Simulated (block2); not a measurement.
# DMRG/ANO-RCC-MB run of LiF (SMILES [Li][F])

What is the vertical singlet–triplet gap of LiF at DMRG/ANO-RCC-MB? 

The results are computed with block2 0.5.4.

6 further runs of the same task are left out: 6 set aside as unsound or not needed. Runs told in other sessions of the task aren't counted.

**1. The structure to begin with**

LiF: 2 atoms, total charge 0, spin state singlet. SMILES: `[Li][F]`. Geometry: a GFN2-xTB relaxation, a rough one for these elements and not checked as a minimum.

Bond lengths: Li1–F2 1.521 Å.

**2. The energy at DMRG/ANO-RCC-MB**

Input file make_fcidump.py:

```python
from pyscf import ao2mo, cc, dft, gto, mcscf, mp, scf
from pyscf.tools import fcidump

mol = gto.M(atom="""
Li    -0.647950     0.212950    -0.336390
F      0.647950    -0.212950     0.336390
""", basis="ano-rcc-mb", verbose=3)
print("basis functions = %d" % (mol.nao))
mf = scf.RHF(mol)
mf.conv_tol = 1e-10
mf.max_cycle = 200
mf.kernel()
if not mf.converged:
    mf = mf.newton().run(mf.mo_coeff, mf.mo_occ)
print(f"E(HF) = {mf.e_tot:.10f}")
# single-reference ladder for comparison
ref = mf
pt = mp.MP2(ref, frozen=1).run()
mycc = cc.CCSD(ref, frozen=1)
mycc.max_cycle = 150
mycc.kernel()
print(f"E(MP2) = {pt.e_tot:.10f}")
if mycc.converged:
    print(f"E(CCSD) = {mycc.e_tot:.10f}")
    print("CCSD(T) total energy = %.10f" % (mycc.e_tot + mycc.ccsd_t()))
    print("T1 = %.4f" % (mycc.get_t1_diagnostic()))
# a few density functionals on the same geometry and basis
ks = dft.RKS(mol, xc="camb3lyp").set(conv_tol=1e-9, verbose=3).run()
if ks.converged:
    print(f"E(CAM-B3LYP) = {ks.e_tot:.8f}")
ks = dft.RKS(mol, xc="r2scan").set(conv_tol=1e-9, verbose=3).run()
if ks.converged:
    print("E(r2SCAN) = %.8f" % (ks.e_tot))
ks = dft.RKS(mol, xc="tpss").set(conv_tol=1e-9, verbose=3).run()
if ks.converged:
    print(f"E(TPSS) = {ks.e_tot:.8f}")
# rotate to MP2 natural orbitals
occ_no, mo = mcscf.addons.make_natural_orbitals(mp.MP2(mf, frozen=1).run())
mf.mo_coeff = mo
# write the integrals of the correlated orbitals
cas = mcscf.CASCI(mf, 9, 10)
h1, ecore = cas.get_h1eff()
fcidump.from_integrals("FCIDUMP", h1, cas.get_h2eff(), 9, 10, nuc=ecore, ms=0)
# exact diagonalisation in the same space
ci = mcscf.CASCI(mf, 9, (5, 5))
ci.fix_spin_(ss=0)
ci.fcisolver.conv_tol = 1e-10
ci.fcisolver.max_cycle = 200
ci.kernel()
print(f"exact diagonalisation = {ci.e_tot:.10f}")
```

Input file input.conf:

```
sym c1
orbitals FCIDUMP
nelec 10
spin 0
irrep 1
occ 2 2 2 2 2 0 0 0 0
cbias 0.2
schedule
0 50 1E-07 1E-04
2 75 1E-07 1E-04
6 100 1E-07 1E-05
10 100 1E-08 0.0
end
maxiter 16
sweep_tol 1E-06
fiedler
mem 2g
num_thrds 1
prefix ./tmp
outputlevel 1
onepdm
```

Started as:

```
$ python make_fcidump.py && block2main input.conf
```

Standard output:

```text
$ python make_fcidump.py
basis functions = 10
converged SCF energy = -106.897792525029
E(HF) = -106.8977925250
E(RMP2) = -106.917882444389  E_corr = -0.0200899193601444
E(SCS-RMP2) = -106.917257619115  E_corr = -0.019465094085949
E(CCSD) = -106.9171677866121  E_corr = -0.01937526158311869
E(MP2) = -106.9178824444
E(CCSD) = -106.9171677866
CCSD(T) correction = -0.00549277443053157
CCSD(T) total energy = -106.9226605610
T1 = 0.0253
converged SCF energy = -107.363509395681
E(CAM-B3LYP) = -107.36350940
converged SCF energy = -107.350542914765
E(r2SCAN) = -107.35054291
converged SCF energy = -107.40830815531
E(TPSS) = -107.40830816
E(RMP2) = -106.917882444389  E_corr = -0.0200899193601444
E(SCS-RMP2) = -106.917257619115  E_corr = -0.019465094085949
CASCI E = -106.922055070144  E(CI) = -38.7604741113954  S^2 = 0.0000000
exact diagonalisation = -106.9220550701

$ block2main input.conf

[... 33 lines left out ...]
integral sym error =            0
[... 42 lines left out ...]
Sweep =    9 | Direction = backward | Bond dimension =  100 | Noise =  1.00e-05 | Dav threshold =  1.00e-07
Time elapsed =      1.651 | E =    -106.9220550510 | DE = -2.63e-13 | DW = 3.11501e-09

Sweep =   10 | Direction =  forward | Bond dimension =  100 | Noise =  0.00e+00 | Dav threshold =  1.00e-08
Time elapsed =      1.774 | E =    -106.9220550680 | DE = -1.70e-08 | DW = 8.13589e-14

Final canonical form =  LLLLLLLLC 7
DMRG Energy = -106.922055067999082
npdm string = ['(C+D)0']

Build NPDM MPO | Nsites =     9 | Nmaxops =  2 | SymbolFree = T | Cutoff = 0.00e+00
 Site =     0 /     9 .. L =        4 R =        1 M =            0 Tmid = 0.000 T = 0.000
 Site =     1 /     9 .. L =        4 R =       17 M =           17 Tmid = 0.000 T = 0.000
 Site =     2 /     9 .. L =        4 R =       15 M =           15 Tmid = 0.000 T = 0.000
 Site =     3 /     9 .. L =        4 R =       13 M =           13 Tmid = 0.000 T = 0.000
 Site =     4 /     9 .. L =        4 R =       11 M =           11 Tmid = 0.000 T = 0.000
 Site =     5 /     9 .. L =        4 R =        9 M =            9 Tmid = 0.000 T = 0.000
 Site =     6 /     9 .. L =        4 R =        7 M =            7 Tmid = 0.000 T = 0.000
 Site =     7 /     9 .. L =        4 R =        5 M =            5 Tmid = 0.000 T = 0.000
 Site =     8 /     9 .. L =        1 R =        4 M =            4 Tmid = 0.000 T = 0.000
Ttotal =      0.000

Expectation | Direction = backward | BRA bond dimension =  100 | KET bond dimension =  100
Time elapsed =      0.041
NPDM Sorting | Nsites =     9 | Nmaxops =  2 | DotSite = 2 | SymbolFree = T | Compressed = T | LowMem = F | Mem = 648 B
Ttotal =      0.000

DMRG OCC =   2.000 1.999 1.993 1.970 1.970 0.030 0.030 0.008 0.001
```

Run time: 6.8 s. Hardware: 1 thread of Arm Neoverse V1, shared host; peak memory 0.17 GiB.

**3. The triplet: a single-point energy at DMRG/ANO-RCC-MB**

Input file make_fcidump.py:

```python
from pyscf import ao2mo, cc, dft, gto, mcscf, mp, scf
from pyscf.tools import fcidump

geom = "mol.xyz"
mol = gto.M(
    atom=geom,
    basis="ano-rcc-mb",
    spin=2,
    verbose=3,
)
print("nao                            = %d" % (mol.nao))
mf = scf.ROHF(mol)
mf.conv_tol = 1e-10
mf.max_cycle = 200
mf.kernel()
if not mf.converged:
    mf = mf.newton().run(mf.mo_coeff, mf.mo_occ)
print(f"reference energy               = {mf.e_tot:.10f}")
# single-reference ladder for comparison
ref = scf.UHF(mol).run(mf.make_rdm1(), conv_tol=1e-10)
pt = mp.MP2(ref, frozen=1).run()
mycc = cc.CCSD(ref, frozen=1)
mycc.max_cycle = 150
mycc.kernel()
print(f"E(MP2)                         = {pt.e_tot:.10f}")
if mycc.converged:
    print(f"CCSD total energy              = {mycc.e_tot:.10f}")
    print(f"E(CCSD(T))                     = {mycc.e_tot + mycc.ccsd_t():.10f}")
# a few density functionals on the same geometry and basis
ks = dft.UKS(mol, xc="camb3lyp").set(conv_tol=1e-9, verbose=3).run(mf.make_rdm1())
if ks.converged:
    print(f"E(CAM-B3LYP)                   = {ks.e_tot:.8f}")
ks = dft.UKS(mol, xc="r2scan").set(conv_tol=1e-9, verbose=3).run(mf.make_rdm1())
if ks.converged:
    print(f"E(r2SCAN)                      = {ks.e_tot:.8f}")
ks = dft.UKS(mol, xc="tpss").set(conv_tol=1e-9, verbose=3).run(mf.make_rdm1())
if ks.converged:
    print("E(TPSS)                        = %.8f" % (ks.e_tot))
# rotate to MP2 natural orbitals
occ_no, mo = mcscf.addons.make_natural_orbitals(mp.MP2(mf.to_uhf(), frozen=1).run())
mf.mo_coeff = mo
# write the integrals of the correlated orbitals
cas = mcscf.CASCI(mf, 9, 10)
h1, ecore = cas.get_h1eff()
fcidump.from_integrals("FCIDUMP", h1, cas.get_h2eff(), 9, 10, nuc=ecore, ms=2)
# exact diagonalisation in the same space
ci = mcscf.CASCI(mf, 9, (6, 4))
ci.fix_spin_(ss=2)
ci.fcisolver.conv_tol = 1e-10
ci.fcisolver.max_cycle = 200
ci.kernel()
print(f"E(FCI)                         = {ci.e_tot:.10f}")
```

Input file input.conf:

```
sym c1
orbitals FCIDUMP
nelec 10
spin 2
irrep 1
occ 2 2 2 2 1 1 0 0 0
cbias 0.3
schedule
0 25 1E-08 1E-03
3 50 1E-08 1E-04
6 75 1E-08 1E-04
8 100 1E-08 1E-05
12 100 1E-09 0.0
end
maxiter 18
sweep_tol 1E-06
fiedler
mem 2g
num_thrds 1
prefix ./tmp
outputlevel 2
onepdm
```

Started as:

```
$ python make_fcidump.py && block2main input.conf
```

Standard output:

```text
$ python make_fcidump.py
nao                            = 10
converged SCF energy = -106.77300953238
reference energy               = -106.7730095324
converged SCF energy = -106.773109751242  <S^2> = 2.0001371  2S+1 = 3.0000914
E(UMP2) = -106.774349030656  E_corr = -0.00123927941355494
E(SCS-UMP2) = -106.774404661084  E_corr = -0.00129490984236306
E(UCCSD) = -106.7746931565167  E_corr = -0.001583405274639866
E(MP2)                         = -106.7743490307
CCSD total energy              = -106.7746931565
UCCSD(T) correction = -2.00650739166969e-05
E(CCSD(T))                     = -106.7747132216

WARN: HOMO -0.155580142630619 >= LUMO -0.33541267090587

WARN: HOMO -0.156105928066912 >= LUMO -0.340108653160535

WARN: HOMO -0.156423958089768 >= LUMO -0.337734855066388

WARN: HOMO -0.156430051764654 >= LUMO -0.337156277737669

WARN: HOMO -0.156432227054883 >= LUMO -0.337168461356754

WARN: HOMO -0.156432201917662 >= LUMO -0.337166886659713

converged SCF energy = -107.158214556249  <S^2> = 2.0001347  2S+1 = 3.0000898
E(CAM-B3LYP)                   = -107.15821456

WARN: HOMO -0.103281965734143 >= LUMO -0.43655979577307

WARN: HOMO -0.104457253455324 >= LUMO -0.438354783383592

WARN: HOMO -0.104574892702493 >= LUMO -0.437233831291641

WARN: HOMO -0.104594099696055 >= LUMO -0.437211878684969

[... 11 lines left out ...]
WARN: HOMO -0.102166885464767 >= LUMO -0.454614086382034
[... 98 lines left out ...]
 <-- Site =    4-   5 .. Mmps =   25 Ndav =   6 E =   -106.7745780693 Error = 3.43e-06 FLOPS = 9.91e+08 Tdav = 0.01 T = 0.02
[... 34 lines left out ...]
 <-- Site =    3-   4 .. Mmps =   50 Ndav =   4 E =   -106.7747047137 Error = 1.69e-08 FLOPS = 2.13e+09 Tdav = 0.02 T = 0.04
[... 34 lines left out ...]
 <-- Site =    2-   3 .. Mmps =   50 Ndav =   2 E =   -106.7747102641 Error = 2.40e-07 FLOPS = 1.11e+09 Tdav = 0.00 T = 0.02
[... 34 lines left out ...]
 <-- Site =    1-   2 .. Mmps =   75 Ndav =   1 E =   -106.7747121380 Error = 1.59e-10 FLOPS = 6.39e+08 Tdav = 0.00 T = 0.02
[... 34 lines left out ...]
 <-- Site =    0-   1 .. Mmps =   19 Ndav =   1 E =   -106.7747121739 Error = 2.52e-15 FLOPS = 6.35e+08 Tdav = 0.00 T = 0.01
[... 43 lines left out ...]
 --> Site =    0-   1 .. Mmps =    3 Ndav =   1 E =   -106.7747121739 Error = 0.00e+00 FLOPS = 6.70e+08 Tdav = 0.00 T = 0.00
[... 45 lines left out ...]
 <-- Site =    5-   6 .. Nterms =            7 Error =  0.000000000000/ 0.000000000000 FLOPS = 1.08e+09 Tmult = 0.00 T = 0.00
 <-- Site =    4-   5 .. Nterms =            9 Error =  0.000000000000/ 0.000000000000 FLOPS = 2.14e+09 Tmult = 0.00 T = 0.00
 <-- Site =    3-   4 .. Nterms =           11 Error =  0.000000000124/ 0.000000000000 FLOPS = 1.59e+09 Tmult = 0.00 T = 0.01
 <-- Site =    2-   3 .. Nterms =           13 Error =  0.000000000000/ 0.000000000000 FLOPS = 9.77e+08 Tmult = 0.00 T = 0.01
 <-- Site =    1-   2 .. Nterms =           15 Error =  0.000000000000/ 0.000000000000 FLOPS = 6.39e+08 Tmult = 0.00 T = 0.01
 <-- Site =    0-   1 .. Nterms =           17 Error =  0.000000000000/ 0.000000000000 FLOPS = 5.07e+08 Tmult = 0.00 T = 0.01
[... 7 lines left out ...]
NPDM Sorting | Nsites =     9 | Nmaxops =  2 | DotSite = 2 | SymbolFree = T | Compressed = T | LowMem = F | Mem = 648 B
 Site =     0 ..  T = 0.000
 Site =     1 ..  T = 0.000
 Site =     2 ..  T = 0.000
 Site =     3 ..  T = 0.000
 Site =     4 ..  T = 0.000
 Site =     5 ..  T = 0.000
 Site =     6 ..  T = 0.000
 Site =     7 ..  T = 0.000
Ttotal =      0.001

DMRG OCC =   2.000 1.999 1.999 1.265 1.734 0.999 0.001 0.001 0.001
```

It took 7.5 s on 1 thread of Arm Neoverse V1, shared host; peak memory 0.17 GiB.

**4. Summary of results**

Level: DMRG/ANO-RCC-MB, 1 core orbital frozen.

| quantity | value |
| --- | --- |
| run 1, DMRG/ANO-RCC-MB: total energy | -106.92206 Eh |
| run 1, DMRG/ANO-RCC-MB: T1 diagnostic of the CCSD step | 0.025 |
| triplet: total energy | -106.77471 Eh |
| vertical energy of the triplet above the singlet | 4.009 eV |

At this shape the triplet lies 4.01 eV (92 kcal/mol) above the singlet. In a minimal basis such a difference can be off by several eV, whatever the method. The T1 diagnostic (run 1, DMRG/ANO-RCC-MB) of 0.025 is above the customary mark for such species, so a single reference may not serve. The basis (run 1, DMRG/ANO-RCC-MB) was made for a relativistic Hamiltonian, but the run is non-relativistic. The basis (triplet) was made for a relativistic Hamiltonian, but the run is non-relativistic.
